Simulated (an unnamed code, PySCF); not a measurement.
Gas-phase reaction (SMILES): COC(C)=O + 2 C (CH4) + O (H2O) → C=O (CH2O) [formaldehyde] + CC (C2H6) [ethane] + 2 CO (CH4O); bond separation energy.

Geometries: B3LYP-D3(BJ)/def2-TZVP minima from the unnamed code, one conformer each, not searched for the lowest. Valence correlation only, unless marked. No spin-orbit coupling. Non-relativistic. CBS marks a two-point X^-3 extrapolation of the correlation energy; Hartree-Fock from the larger set. The bracket is a focal-point correction in the basis named. Thermal terms are rigid-rotor harmonic-oscillator values from B3LYP-D3(BJ) frequencies (PySCF) at 298.15 K and 1 atm. 1 Eh = 627.5095 kcal/mol.

```
species     E, RI-MP2/CBS(cc-pVTZ,cc-pVQZ)+[CCSD(T)-MP2]/cc-pVTZ (unnamed code) (Eh)  E, wB97X-V/def2-TZVPD (unnamed code) (Eh)  H - E (Eh)  G - E (Eh)
----------  ------------------------------------------------------------------  -----------------------------------  ----------  ----------
COC(C)=O                                                            -268.11482                           -268.41516     0.09653     0.05947
C (CH4)                                                              -40.46125                            -40.51531     0.04840     0.02728
C=O (CH2O)                                                          -114.39194                           -114.51118     0.03033     0.00552
CC (C2H6)                                                            -79.71807                            -79.82947     0.07887     0.05302
CO (CH4O)                                                           -115.61425                           -115.73216     0.05533     0.02827
O (H2O)                                                              -76.37659                            -76.43464     0.02495     0.00353
```

Task: Work out ΔE and ΔH, ΔG, ΔS and the equilibrium constant at 298.15 K at the first level, then ΔH at the second.

Result: 
1. ΔE = [(-114.39194) + (-79.71807) + 2×(-115.61425)] - [(-268.11482) + 2×(-40.46125) + (-76.37659)] = 0.07540 Eh = 47.3 kcal/mol at RI-MP2/CBS(cc-pVTZ,cc-pVQZ)+[CCSD(T)-MP2]/cc-pVTZ.
2. The terms H - E add up to 0.00158 Eh, so ΔH = (0.07540 + (0.00158))×627.5095 = 48.3 kcal/mol.
3. The terms G - E add up to -0.00248 Eh, so ΔG = 45.8 kcal/mol, and ΔS = (0.00158 - (-0.00248))×627509.5/298.15 = 8.5 cal/(mol K).
4. log10 K = -ΔG/(RT ln 10) = -33.6, with RT ln 10 = 1.3642 kcal/mol.
5. At wB97X-V/def2-TZVPD the same steps give ΔE = 47.3 and ΔH = 48.3 kcal/mol, a shift of +0.0 from the first level.
6. Tabulated enthalpies of formation (COC(C)=O -98.8 kcal/mol, CRC Handbook; C (CH4) -17.8 kcal/mol, ATcT 1.112; C=O (CH2O) -26.1 kcal/mol, ATcT 1.112; CC (C2H6) -20.0 kcal/mol, ATcT 1.112; CO (CH4O) -48.0 kcal/mol, ATcT 1.112; O (H2O) -57.8 kcal/mol, ATcT 1.112) give ΔH = 50.1, so the errors are -1.8 and -1.8 kcal/mol; the tables hold anharmonic motion, scalar relativity, and any other conformers, which both levels lack, and core correlation, which the frozen-core level lacks. G2/97 and CRC values are older and not checked against later work.
